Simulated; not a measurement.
Seven cases of bond dissociation energy with Al to Br (electronic energies, kcal/mol); geometries: B3LYP-D3(BJ)/def2-TZVP. The cases were drawn at random from those of this class that have a high level and all functionals, leaving out states under which another spin lies or may lie. Left out are anions, K, Ca, elements past Kr, ionisation of Li, Na and Mg, pi-pi* triplets of linear molecules and other triplets made from a closed-shell parent. Runs that doubt their state, and full CI more than 15 mEh from coupled cluster, are set aside; a case stays where another high level and all functionals remain. AFQMC serves as high level only in triple zeta or larger, with a steady walk, a bar under 0.8 kcal/mol and agreement with other high levels or trials where they ran; where none ran, an unstable determinant or (outside 3d species) a high T1 diagnostic also bars it, so strongly correlated cases are thinned. No case was kept or dropped by the size of a functional's miss. High levels with a bar over 0.5 kcal/mol are left out too, and the seventh case lies inside the range of the six. Affinities count positive where energy is released, gaps as the second state minus the first. r2SCAN is by the program in def2-TZVPD. High levels: P = CCSD(T)/CBS(cc-pV(Q+d)Z,cc-pV(5+d)Z) + [CCSDT(Q) - CCSD(T)]/cc-pV(D+d)Z + core + X2C; Q = CCSD(T)/CBS(cc-pV(Q+d)Z,cc-pV(5+d)Z) + [CCSDT(Q) - CCSD(T)]/cc-pV(T+d)Z + [CCSDTQ - CCSDT(Q)]/cc-pV(D+d)Z + core + X2C; R = CCSD(T)/CBS(cc-pV(Q+d)Z,cc-pV(5+d)Z) + [CCSDT(Q) - CCSD(T)]/cc-pV(T+d)Z + core + X2C; S = CCSD(T)/CBS(cc-pV(T+d)Z,cc-pV(Q+d)Z) + [CCSDT(Q) - CCSD(T)]/cc-pV(D+d)Z + core + X2C; T = CCSD(T)/CBS(cc-pVQZ,cc-pV5Z) + [CCSDT(Q) - CCSD(T)]/cc-pVTZ + [CCSDTQ - CCSDT(Q)]/cc-pVDZ. Open shells are spin-unrestricted; no spin-orbit coupling. Cores are frozen in correlated methods (noble-gas shells, and filled d and f shells in the p block). Rows without X2C or -DK are non-relativistic. CBS(X,Y): correlation extrapolated as X^-3, Hartree-Fock from the larger set (Q,5: extrapolated as (X+1)exp(-9√X)). A bracket is a step between two methods taken in the basis named. Functionals run without relativity, which enters their misses. 'core' is core correlation in cc-pwCVTZ (1s frozen past Ne), 'X2C' scalar relativity in cc-pVTZ-DK, both at CCSD(T). For partners of very few electrons the exact lower level stands in for a higher one.

| case | r2SCAN | level | high level |
|---|---|---|---|
| HSeF (SMILES F[SeH]) → SeF (SMILES F[Se], doublet) + H (doublet) | 78.1 | T | 79.9 |
| C3H7Cl (1-chloropropane, SMILES CCCCl) → C2H5 (SMILES [CH2]C, doublet) + CH2Cl (SMILES [CH2]Cl, doublet) | 84.5 | S | 95.0 |
| SiNH2F3 (SMILES N[Si](F)(F)F) → NH2 (SMILES [NH2], doublet) + SiF3 (SMILES [Si](F)(F)F, doublet) | 115.7 | S | 125.2 |
| C2H4S (SMILES C1CS1) → C2H3S (SMILES [CH]1CS1, doublet) + H (doublet) | 102.7 | P | 108.6 |
| HOCl (SMILES ClO) → OCl (SMILES [O]Cl, doublet) + H (doublet) | 94.1 | Q | 100.9 |
| SiHCl3 (trichlorosilane, SMILES Cl[SiH](Cl)Cl) → SiCl3 (SMILES Cl[Si](Cl)Cl, doublet) + H (doublet) | 90.9 | S | 97.6 |
| BHCl2 (SMILES ClBCl) → BCl2 (SMILES Cl[B]Cl, doublet) + H (doublet) | 103.7 | R | withheld |

Question: Fit a straight line from r2SCAN to the high level over the first six rows by least squares, predict the seventh, and compare with the calculation.

Answer: Means: r2SCAN 94.33, high level 101.20. Sxx = 898.593, Sxy = 993.88, slope 1.1060, intercept -3.13 kcal/mol; residual standard deviation 3.0 kcal/mol. Seventh row: 1.1060·(103.7) -3.13 = 111.6 kcal/mol. The calculation gave 109.8 kcal/mol: the line differs from it by +1.8, r2SCAN itself by -6.1.
